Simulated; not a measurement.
1T (CdI2-type) SnS₂ was calculated with r²SCAN+rVV10 (PAW).

Numerical settings: plane-wave cutoff 560 eV, 12×12×6 k mesh (along the axes of the cell as run), Fermi–Dirac smearing 0.01 eV, scalar-relativistic PAW data made under PBE.

Energies at three volumes about the minimum:

```csv
V (Å³/atom),E − E_lowest (meV/atom)
22.617,0.78
23.079,0.00
23.540,0.65
```

Question: Fit a parabola by hand: where is the minimum, and what is the bulk modulus?

Answer: Slopes: (0.00 − 0.78)/(23.079 − 22.617) = -1.688 and (0.65 − 0.00)/(23.540 − 23.079) = 1.410 meV/Å³. Curvature E″ = 2 × (1.410 − (-1.688))/(23.540 − 22.617) = 6.713 meV/Å⁶. From the middle of the first interval, the slope vanishes at V0 = 22.8480 − (-1.688)/6.713 = 23.099 Å³/atom. B = V0 E″ = 23.099 × 6.713 meV/Å³ × 0.1602 GPa per meV/Å³ = 24.8 GPa. The full Birch–Murnaghan fit to all volumes gives V0 = 23.081 Å³/atom and B0 = 24.7 GPa.

Shape and atoms are relaxed at each volume.

Note: the bulk modulus comes from volumes at which shape and atoms were relaxed.
